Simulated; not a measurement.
This session for a rigid torsion scan of CH₄O₃, SMILES OC(O)O with the program's Python interface holds a mistake.

The cells in order, each with its output:

```python
import warnings

import dft as az
from ase import Atoms

warnings.simplefilter("ignore", az.DeckWarning)
```

```python
atoms = Atoms(["O", "C", "O", "O", "H", "H", "H", "H"], positions=[
    (-1.0716, 0.4028, -0.7508),
    (-0.1266, 0.2733, 0.1965),
    (1.0631, 0.776, -0.2778),
    (0.1092, -1.0784, 0.4546),
    (-0.7743, -0.0342, -1.5516),
    (-0.4042, 0.8272, 1.1083),
    (1.5708, -0.0213, -0.5838),
    (-0.2743, -1.2026, 1.3488),
])

# start the scan from a relaxed geometry
first = az.Crystal.molecule_from_ase(atoms).calculation()
first = first.basis("def2-SVP")
first = first.functional("CAM-B3LYP")
first = first.relax(force_tolerance=0.02, max_steps=30)
atoms.positions = first.run().report["positions_ang"]
```

    Traceback (most recent call last):
      File "<cell 2>", line 14, in <module>
        first = first.basis("def2-SVP")
      ...
    dft.errors.InputError: .basis: cutoff (an energy: a number in eV, or e.g. 30 * az.Ry) is a number, got 'def2-SVP'

Why does it end like this?

The fault: the basis name must go under gaussian=. The change:

```diff
--- before
+++ after
@@
 first = az.Crystal.molecule_from_ase(atoms).calculation()
-first = first.basis("def2-SVP")
+first = first.basis(gaussian="def2-SVP")
 first = first.functional("CAM-B3LYP")
-first = first.relax(force_tolerance=0.02, max_steps=30)
+first = first.relax(force_tolerance=0.02, max_steps=80)
 atoms.positions = first.run().report["positions_ang"]
@@
         az.Crystal.molecule_from_ase(turned).calculation()
-        .basis("def2-SVP")
+        .basis(gaussian="def2-SVP")
         .functional("CAM-B3LYP")
```

Notebook, run cell by cell (the value of a cell's last expression is shown):

(earlier cells as before)

In [2]:
```python
atoms = Atoms(["O", "C", "O", "O", "H", "H", "H", "H"], positions=[
    (-1.0716, 0.4028, -0.7508),
    (-0.1266, 0.2733, 0.1965),
    (1.0631, 0.776, -0.2778),
    (0.1092, -1.0784, 0.4546),
    (-0.7743, -0.0342, -1.5516),
    (-0.4042, 0.8272, 1.1083),
    (1.5708, -0.0213, -0.5838),
    (-0.2743, -1.2026, 1.3488),
])

# start the scan from a relaxed geometry
first = az.Crystal.molecule_from_ase(atoms).calculation()
first = first.basis(gaussian="def2-SVP")
first = first.functional("CAM-B3LYP")
first = first.relax(force_tolerance=0.02, max_steps=80)
atoms.positions = first.run().report["positions_ang"]
```

In [3]:
```python
start = atoms.get_dihedral(0, 1, 2, 6)
energies = {}
for turn in range(0, 360, 40):
    turned = atoms.copy()
    turned.set_dihedral(0, 1, 2, 6, start + turn, indices=[2, 6])
    calculation = (
        az.Crystal.molecule_from_ase(turned).calculation()
        .basis(gaussian="def2-SVP")
        .functional("CAM-B3LYP")
    )
    energies[round((start + turn) % 360)] = calculation.run().report["free_energy_ev"]
floor = min(energies.values())
print("dihedral O0-C1-O2-H6 (deg)   E - E(min) (eV)")
for angle, e in sorted(energies.items()):
    print(f"{angle:8d} {(e - floor):14.3f}  " + "#" * int(30 * (e - floor) / max(max(energies.values()) - floor, 1e-9)))
```
```text
dihedral O0-C1-O2-H6 (deg)   E - E(min) (eV)
      12          0.223  #######################
      52          0.099  ##########
      92          0.119  ############
     132          0.132  #############
     172          0.048  ####
     212          0.000
     252          0.039  ####
     292          0.159  ################
     332          0.290  ##############################
```

The scan is rigid and the energies are electronic, in a modest basis. With rigid groups the curve can differ much from the relaxed path, the start wasn't checked as a minimum of this torsion, and equivalent turns needn't return to the same energy. Wall time of the script: 34 s on 1 thread of AMD EPYC 9B14 (Zen 4) (shared host), peak memory 0.23 GiB.
